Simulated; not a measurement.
Born–Oppenheimer molecular dynamics of BH$_{3}$O (5 atoms, charge 0, multiplicity 1). It starts from a relaxed structure.

Method: RKS BLYP-D4/def2-SVP.

```yaml
ensemble: NVT, Langevin thermostat
time_step: 2.5 fs
steps_asked: 40
set_temperature: 300 K
friction: 0.02 /fs
seed: 492111
```

First frame:

```xyz
5
Properties=species:S:1:pos:R:3
B -0.044 -0.067 -0.075
H 0.132 -0.133 1.130
O 0.947 -0.379 -0.949
H 1.776 -0.650 -0.512
H -1.099 0.278 -0.564
```

(1) What does the run give?

(2) What happens to the structure?

(3) How do temperature and energy run in time?

## Answers

(1) The run went to its last step.

```
steps done                                               : 40
time covered                                             : 100 fs
mean temperature over the second half                    : 53051 K
spread of the potential energy over the second half      : 488.4 meV per atom
mean potential energy of the second half above the start : 867.3 meV per atom
```

The temperature shot up to 150000 K, far beyond the bath's, so the integration failed: the time step of 2.5 fs is too long for the fastest motions that this run met, and the later frames carry no physical meaning.

(2) Parted: O3–H4 0.98 → 31.91 Å. It ends as BH2O + H. Pairs count as bonded within 1.25 times the sum of covalent radii (0.12 Å more for H–H). This is one draw of velocities; another would differ in detail.

(3) 
```csv
time (fs),T (K),potential energy less start (eV)
0,240,0.000
5,131,0.119
10,99,0.219
15,211,0.128
20,596,0.809
25,550,0.245
30,406,0.459
35,719,0.992
40,378,3.028
45,2246,1.776
50,677,0.071
55,853,0.193
60,3091,2.322
65,534,3.607
70,3961,1.482
75,153717,5.872
80,123168,6.211
85,100458,6.618
90,84551,6.152
95,69943,5.774
100,57962,5.872
```

The run took 28 s on 1 thread of AMD EPYC 7R43 64-Core Processor (Zen 3) (shared host), peak memory 0.1 GiB.
